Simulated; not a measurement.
# CHF3N: the cost of one run

Program: an electronic-structure code. Level of theory: RKS PBE0-D4/def2-SVPD. These are calculated values, not measurements.

## Step 1: The starting structure

SMILES `N=C(F)F`, 5 atoms, charge 0, spin multiplicity 1.

Atoms are counted from 1 here; the program's logs count them from 0.

Bond lengths: N1–C2 1.251 Å, N1–H5 1.026 Å, C2–F3 1.324 Å, C2–F4 1.343 Å. Angles: C2–N1–H5 112.5°, N1–C2–F3 123.4°, N1–C2–F4 128.4°, F3–C2–F4 108.2°.

Geometry (Å):

```mol
CHF2N
  3D, bonds by distance, orders not assigned

  5  4  0  0  0  0  0  0  0  0999 V2000
    0.1227    0.9743    0.0935 N   0  0
    0.1076   -0.2752    0.1516 C   0  0
    0.7224   -0.9675    1.0974 F   0  0
   -0.4957   -1.1422   -0.6772 F   0  0
   -0.4072    1.3370   -0.7067 H   0  0
  1  2  8  0
  1  5  8  0
  2  3  8  0
  2  4  8  0
M  END
```

This geometry comes from a loose relaxation at PBE in a small basis, which is not shown.

## Step 4: Setting up the map

The probe is moved over the plane through the molecule's long axis and the normal of its main plane (x and y are the axes of that plane, centred on the molecule).

First coordinate, x of the probe's F atom: 17 values from −4.48 Å. Second coordinate, z of the probe's F atom: 11 values from −2.80 Å.

Nothing else is relaxed (molecule and probe rigid). Energies count from molecule and probe far apart, each relaxed in its own basis (no counterpoise correction). Points are written as (first, second).

The probe F- moves over a plane: the plane through the molecule's long axis and the normal of its main plane. The molecule is turned into the frame of its main axes, as the inputs below show.

(The set-up runs are not shown.)

## Step 5: Grid point (3.92 Å, −1.68 Å)

The input, input.yaml:

```yaml
crystal:
  periodic: [false, false, false]
  atoms:
    - { symbol: "N", position_ang: [-1.297043, -0.203112, -2.0e-06] }
    - { symbol: C, position_ang: [-0.07131, -0.022513, 4.0e-06] }
    - { symbol: F, position_ang: [0.483749, 1.159129, -1.0e-06] }
    - { symbol: F, position_ang: [0.884603, -0.933504, -1.0e-06] }
    - { symbol: H, position_ang: [-1.545767, -1.188685, -6.0e-06] }
    - { symbol: F, position_ang: [3.92, 0.0, -1.68] }
total_charge: -1
basis:
  gaussian: { orbitals: def2-SVPD }
hamiltonian:
  xc: pbe0
  dispersion: d4
output:
  forces: true
```

Command:

```bash
$ dft run input.yaml --threads 1 --pin off --max-ram 2560MiB --backend cpu --events-out ev --progress --plain --runs-dir out
```

What time and memory should one allow on 1 thread of Arm Neoverse V2, shared host?

About 2.7 s, with a peak of 0.19 GiB.
